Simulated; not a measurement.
A nudged elastic band was laid between two geometries of BFH3N + H2 (8 atoms, charge 0, multiplicity 1).

Level of theory: RKS PBE0-D4/def2-SVP.

- movable images: 5
- climbing image: yes
- spring: 5.0 eV/Å²
- optimiser: quadratic models (default)
- start path: through a guess of the saddle point
- force threshold: 0.05 eV/Å
- iteration limit: 60
- end points: relaxed

Initial state:

```xyz
8
Properties=species:S:1:pos:R:3
B 0.083 -0.744 0.229
N -0.005 -0.249 1.529
H -0.862 -0.269 2.067
H 0.790 0.136 2.020
H 1.121 -0.718 -0.390
F -1.007 -1.255 -0.351
H -0.296 3.208 1.123
H -0.274 2.446 1.109
```

Final state:

```xyz
8
Properties=species:S:1:pos:R:3
B -0.134 0.287 0.069
N 0.040 0.388 1.714
H -0.876 0.418 2.166
H 0.541 -0.427 2.073
H 1.024 0.229 -0.342
F -0.867 -0.883 -0.102
H -0.740 1.316 -0.221
H 0.558 1.228 1.977
```

(1) What changes between the two ends?

(2) What energy profile does the band end with?

(3) What is the geometry of the highest image?

Results:

(1) Bonds broken: H7–H8. Bonds formed: B1–H7, N2–H8. BFH3N + H2 becomes BFH5N.

(2) The run converged. The highest image is number 4 of 0 to 6, 1.66 eV above the first end and 1.53 eV above the last; the last end lies 0.13 eV above the first. Neighbouring images differ by up to 1.4 eV, so the band resolves the path poorly. A vibrational analysis at the climbing image gives one clearly imaginary mode, 1359i cm⁻¹: a first-order saddle point. The orbitals stay closed-shell, which can raise the energy where a bond breaks towards radicals; this wasn't checked here.

```tsv
image	path coordinate (Å)	energy (eV)	H7–H8 (Å)	B1–H7 (Å)	N2–H8 (Å)
0	0.00	0.00	0.76	4.07	2.74
1	0.85	0.01	0.76	3.62	2.78
2	1.70	0.04	0.76	2.97	2.73
3	2.55	0.36	0.76	2.17	2.16
4	3.40	1.66	1.02	1.42	1.35
5	4.34	0.24	2.10	1.23	1.02
6	5.29	0.13	2.55	1.23	1.02
```

(3) 
```xyz
8
Properties=species:S:1:pos:R:3
B -0.031 0.132 0.269
N 0.040 0.248 1.822
H -0.820 0.012 2.309
H 0.862 -0.106 2.300
H 1.058 0.005 -0.253
F -1.085 -0.575 -0.210
H -0.325 1.500 0.054
H -0.152 1.338 1.045
```

Run time: 100 s on 2 threads of Arm Neoverse V1, with other jobs on the host, peak memory 0.12 GiB.
